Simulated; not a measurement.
in.yaml

```yaml
crystal:
  periodic: [false, false, false]
  atoms:
    - {symbol: O, position_ang: [0.000000, 0.000000, 0.000000]}
    - {symbol: P, position_ang: [0.000000, 0.000000, 4.658000]}
basis:
  gaussian: {orbitals: 6-31G}
magnetization: {spin_polarized: true, initial_magnetization: 3}
correlation: {method: mp2, electrons: valence}
output: {forces: true}
```

```sh
$ dft run in.yaml --threads 1 --pin off --events-out ev --progress --plain --max-ram 2393MiB
```

Task: Roughly how long does this take on 1 thread of Arm Neoverse V1, shared host, and how much host memory?

Result: 1.3 s wall and 0.07 GiB.

```
215 factors; integrals over basis functions are off by at most 2.1e-4 eV
mean field evaluation 1: about -11294.4564 eV, gradient 2.2e1 eV
mean field evaluation 2: about -11294.4623 eV, gradient 2.2e1 eV
mean field evaluation 4: about -11295.6305 eV, gradient 1.6e1 eV
mean field evaluation 8: about -11274.0441 eV, gradient 5.3e1 eV
mean field evaluation 16: about -11302.9594 eV, gradient 2.8e-3 eV
mean field evaluation 32: about -11304.2154 eV, gradient 9.0e-5 eV
mean field evaluation 64: about -11304.2165 eV, gradient 4.6e-3 eV
mean field evaluation 96: about -11302.9584 eV, gradient 3.1e-1 eV
mean field evaluation 128: about -11304.3180 eV, gradient 1.3e-3 eV
mean field evaluation 160: about -11301.9041 eV, gradient 2.0e1 eV
mean field evaluation 192: about -11304.3179 eV, gradient 6.4e-4 eV
mean field evaluation 224: about -11304.3171 eV, gradient 2.3e-2 eV
mean field evaluation 256: about -11304.2151 eV, gradient 5.1e-3 eV
mean field evaluation 288: about -11304.3179 eV, gradient 4.5e-3 eV
mean field evaluation 320: about -11304.3155 eV, gradient 2.7e-1 eV
mean field evaluation 352: about -11304.2141 eV, gradient 7.3e-2 eV
mean field evaluation 384: about -11304.2145 eV, gradient 2.6e-1 eV
mean field evaluation 416: about -11304.3162 eV, gradient 9.0e-2 eV
mean field evaluation 448: about -11304.3163 eV, gradient 1.5e-5 eV
mean field -11304.31795528 eV, -415.4260225145 hartree, gradient 8.0e-7 eV, S^2 4.750195; 21 other end points of the search recorded, 0 dependent functions left out
6 core orbitals not correlated: weight in the atoms' cores, before any rotation towards them, 1.000 or more for the frozen orbitals, at most 0.000 for the correlated occupied ones
reference -11304.31795528 eV, -415.4260225145 hartree; 7, 4 occupied and 9, 12 virtual orbitals, 215 factors
second order -1.73909620 eV of doubles, -0.00000000 eV of singles
the calculation of the forces begins
Total energy: -11306.05705148 eV, -415.4899331210 hartree
Atom 0 at     0.000000     0.000000     0.000000 Å, force     0.000000     0.000000     0.006150 eV/Å
Atom 1 at     0.000000     0.000000     4.658000 Å, force    -0.000000    -0.000000    -0.006150 eV/Å
Dipole moment:     0.000000    -0.000000    -0.004712 e Å
```

Forces (eV/Å):
```
O    0.000  0.000  0.006
P    0.000  0.000 -0.006
```
